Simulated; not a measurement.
A nudged elastic band was laid between two geometries of ClH3Si + H3N (9 atoms, charge 0, multiplicity 1).

The calculation used an electronic-structure code, RKS PBE-D4/def2-SVP.

```yaml
movable_images: 5
climbing_image: yes
spring: 5.0 eV/Å²
optimiser: quadratic models (default)
start_path: through a guess of the saddle point
force_threshold: 0.05 eV/Å
iteration_limit: 60
end_points: relaxed
```

First end point:

```xyz
9
Properties=species:S:1:pos:R:3
Si 0.237 0.021 0.016
Cl 0.552 0.240 2.086
H 1.656 0.053 -0.509
H -0.452 1.193 -0.614
H -0.304 -1.322 -0.368
N -2.280 -0.044 0.994
H -3.082 -0.204 0.368
H -2.463 0.840 1.488
H -2.315 -0.777 1.715
```

Last end point:

```xyz
9
Properties=species:S:1:pos:R:3
Si -0.451 -0.022 -0.410
Cl -0.201 0.528 3.262
H 0.611 -0.980 0.035
H 0.009 1.402 -0.345
H -0.845 -0.345 -1.830
N -1.796 -0.172 0.753
H -2.190 -1.114 0.864
H -2.570 0.492 0.628
H -1.017 0.210 2.219
```

Problem. Which bonds break or form, and what moves?

Solution. Bonds broken: Si1–Cl2, N6–H9. Bonds formed: Si1–N6, Cl2–H9. ClH3Si + H3N becomes ClH + H5NSi.

Problem. What energy profile does the band end with?

Solution. The forces met the threshold. The highest image is number 3 of 0 to 6, 0.60 eV above the first end and 0.30 eV above the last; the last end lies 0.30 eV above the first. A vibrational analysis at the climbing image gives one clearly imaginary mode, 143i cm⁻¹: a first-order saddle point. The orbitals stay closed-shell, which can raise the energy where a bond breaks towards radicals; this wasn't checked here.

```csv
image,path coordinate (Å),energy (eV),Si1–Cl2 (Å),N6–H9 (Å),Si1–N6 (Å)
0,0.00,0.00,2.11,1.03,2.70
1,1.45,0.01,2.10,1.03,2.81
2,2.90,0.36,2.22,1.03,2.19
3,4.33,0.60,2.70,1.11,1.91
4,4.77,0.50,3.01,1.32,1.85
5,5.20,0.33,3.37,1.61,1.80
6,5.64,0.30,3.72,1.70,1.78
```

Problem. What is the geometry of the highest image?

Solution. 
```xyz
9
Properties=species:S:1:pos:R:3
Si -0.311 0.076 -0.117
Cl 0.242 0.683 2.458
H 0.748 -0.948 0.113
H -0.016 1.524 -0.313
H -0.960 -0.351 -1.430
N -1.876 -0.231 0.943
H -2.228 -1.199 0.901
H -2.652 0.409 0.714
H -1.399 0.036 1.906
```

Problem. What are the harmonic wavenumbers there?

Solution. 143i, 148, 288, 373, 496, 520, 578, 795, 808, 877, 962, 989, 1138, 1458, 1484, 2051, 2206, 2249, 2321, 3388, 3483 cm⁻¹.

Time of the run: 3.4 min on 1 thread of Arm Neoverse V2 (shared host), peak memory 0.11 GiB.
